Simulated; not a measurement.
Input file:

```yaml
crystal:
  periodic: [false, false, false]
  atoms:
    - {symbol: B, position_ang: [0.000000, 0.000000, 1.443897]}
    - {symbol: C, position_ang: [0.000000, 0.000000, -0.970186]}
    - {symbol: H, position_ang: [0.000000, -1.616251, -1.963093]}
    - {symbol: H, position_ang: [0.000000, 1.616251, -1.963093]}
basis:
  gaussian: {orbitals: cc-pVDZ}
magnetization: {spin_polarized: false, initial_magnetization: 1}
correlation: {active_space: {ras: {orbitals: [4, 1, 31], electrons: 6, max_holes: 2, max_particles: 2}, fixed_orbitals: true}}
```

```sh
$ dft run in.yaml --threads 1 --pin off --events-out ev --progress --plain --max-ram 2393MiB
```

**Question.** One thing in this input was set wrong on purpose, beside settings that are merely unusual. What is the gravest fault, and what does the program do?

**Answer.** Electron count of the space is wrong. How the run ends: stopped by an error.
```
356 factors; integrals over basis functions are off by at most 1.1e-3 eV
mean field evaluation 1: about -1718.1317 eV, gradient 1.2e1 eV
mean field evaluation 2: about -1718.1327 eV, gradient 1.2e1 eV
mean field evaluation 4: about -1719.3139 eV, gradient 5.2e0 eV
mean field evaluation 8: about -1719.6645 eV, gradient 2.9e-1 eV
mean field evaluation 16: about -1714.8375 eV, gradient 2.7e1 eV
mean field evaluation 32: about -1718.9299 eV, gradient 4.0e-4 eV
mean field evaluation 64: about -1718.3483 eV, gradient 9.8e-1 eV
mean field evaluation 96: about -1718.2145 eV, gradient 3.6e-1 eV
mean field -1719.66693246 eV, -63.1965941360 hartree, gradient 2.0e-6 eV, S^2 0.750000; 14 other end points of the search recorded, 0 dependent functions left out
reference -1719.66693246 eV, -63.1965941360 hartree; 7, 6 occupied and 31, 32 virtual orbitals, 356 factors
Error: 6 electrons in 36 orbitals form no window around the highest filled level of the reference
```

The run behind this (4 atoms in its input) lasted 0.54 s of wall time on one thread of Arm Neoverse V1. The host was shared with other jobs. The program was a development build.
